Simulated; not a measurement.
Born–Oppenheimer molecular dynamics of ClH4NSi (7 atoms, charge 0, multiplicity 1). It starts at the highest image of a converged band. Of that band: A structure lower than the last end lies on the path between it and the top, so the climb from that side starts below the end, which may itself be a saddle point or a shallow side well. Neighbouring images differ by up to 1.2 eV, so the band resolves the path poorly. A vibrational analysis at the climbing image gives one clearly imaginary mode, 1347i cm⁻¹: a first-order saddle point.

The calculation used RKS LDA/6-31G*.

```yaml
ensemble: NVE (velocity Verlet)
time_step: 0.5 fs
steps_asked: 200
starting_velocities_drawn_for: 100 K
seed: 9409
```

Frames 1 fs apart, positions in Å.

Velocities at 25 fs (Å/ps):

```
Si 1.27 -3.96 -10.61
N 2.90 -3.19 11.25
H -39.97 54.86 -21.22
H -13.31 7.07 -1.81
H 52.41 -19.19 56.15
Cl -2.37 2.69 2.43
H 8.66 17.38 20.49
```

```xyz
7
Properties=species:S:1:pos:R:3 time_fs=25 energy_less_start_eV=-0.913 T=1507
Si 0.313 0.134 -0.403
N 1.008 -0.106 1.580
H 0.231 -0.246 2.270
H 1.283 0.820 1.936
H 1.749 -0.684 1.824
Cl -0.948 1.807 -0.353
H -0.776 -0.828 0.143
7
Properties=species:S:1:pos:R:3 time_fs=26 energy_less_start_eV=-0.946 T=1556
Si 0.315 0.130 -0.414
N 1.010 -0.108 1.591
H 0.192 -0.195 2.246
H 1.273 0.830 1.932
H 1.808 -0.711 1.881
Cl -0.951 1.809 -0.351
H -0.767 -0.811 0.162
7
Properties=species:S:1:pos:R:3 time_fs=27 energy_less_start_eV=-0.789 T=1319
Si 0.316 0.125 -0.425
N 1.012 -0.110 1.604
H 0.158 -0.154 2.217
H 1.269 0.842 1.923
H 1.863 -0.740 1.934
Cl -0.953 1.812 -0.348
H -0.759 -0.796 0.178
7
Properties=species:S:1:pos:R:3 time_fs=28 energy_less_start_eV=-0.615 T=1053
Si 0.318 0.120 -0.436
N 1.013 -0.110 1.617
H 0.130 -0.124 2.184
H 1.272 0.857 1.909
H 1.896 -0.758 1.980
Cl -0.956 1.815 -0.346
H -0.753 -0.782 0.191
7
Properties=species:S:1:pos:R:3 time_fs=29 energy_less_start_eV=-0.557 T=965
Si 0.320 0.115 -0.446
N 1.016 -0.111 1.632
H 0.108 -0.108 2.151
H 1.282 0.870 1.891
H 1.900 -0.761 2.015
Cl -0.958 1.819 -0.343
H -0.748 -0.772 0.202
7
Properties=species:S:1:pos:R:3 time_fs=30 energy_less_start_eV=-0.647 T=1102
Si 0.322 0.109 -0.457
N 1.020 -0.110 1.648
H 0.093 -0.104 2.119
H 1.298 0.880 1.869
H 1.873 -0.748 2.041
Cl -0.961 1.822 -0.340
H -0.746 -0.764 0.209
7
Properties=species:S:1:pos:R:3 time_fs=31 energy_less_start_eV=-0.809 T=1347
Si 0.324 0.103 -0.468
N 1.025 -0.109 1.664
H 0.083 -0.111 2.090
H 1.317 0.884 1.844
H 1.818 -0.722 2.056
Cl -0.963 1.825 -0.337
H -0.746 -0.760 0.213
7
Properties=species:S:1:pos:R:3 time_fs=32 energy_less_start_eV=-0.860 T=1423
Si 0.327 0.097 -0.478
N 1.031 -0.107 1.680
H 0.078 -0.128 2.065
H 1.338 0.882 1.818
H 1.746 -0.690 2.067
Cl -0.966 1.829 -0.334
H -0.749 -0.760 0.214
7
Properties=species:S:1:pos:R:3 time_fs=33 energy_less_start_eV=-0.702 T=1186
Si 0.329 0.091 -0.489
N 1.036 -0.102 1.695
H 0.077 -0.151 2.045
H 1.360 0.875 1.792
H 1.679 -0.670 2.082
Cl -0.968 1.832 -0.330
H -0.753 -0.762 0.212
7
Properties=species:S:1:pos:R:3 time_fs=34 energy_less_start_eV=-0.638 T=1091
Si 0.331 0.085 -0.499
N 1.038 -0.095 1.708
H 0.076 -0.178 2.030
H 1.381 0.866 1.769
H 1.638 -0.679 2.114
Cl -0.970 1.836 -0.327
H -0.758 -0.767 0.206
7
Properties=species:S:1:pos:R:3 time_fs=35 energy_less_start_eV=-0.778 T=1297
Si 0.334 0.078 -0.509
N 1.039 -0.084 1.720
H 0.075 -0.204 2.021
H 1.401 0.859 1.751
H 1.629 -0.723 2.165
Cl -0.972 1.839 -0.324
H -0.764 -0.775 0.196
7
Properties=species:S:1:pos:R:3 time_fs=36 energy_less_start_eV=-0.760 T=1270
Si 0.336 0.072 -0.519
N 1.038 -0.073 1.729
H 0.072 -0.227 2.015
H 1.421 0.858 1.738
H 1.634 -0.782 2.223
Cl -0.974 1.842 -0.320
H -0.769 -0.785 0.181
```

Of the whole run (100 fs, mean temperature of the second half 1104 K): The conserved energy stayed within 0.85 meV per atom of its start (net change -0.022 meV per atom), so the integration is sound. The kinetic energy rose, since the run started high on the potential surface and went downhill. A run of 0.1 ps of so small a system gives no equilibrium averages. The orbitals stay closed-shell, which can raise the energy where a bond breaks towards radicals; this wasn't checked here.

Time of the run: 3.3 min on 1 thread of Arm Neoverse V1 (shared host), peak memory 0.1 GiB.
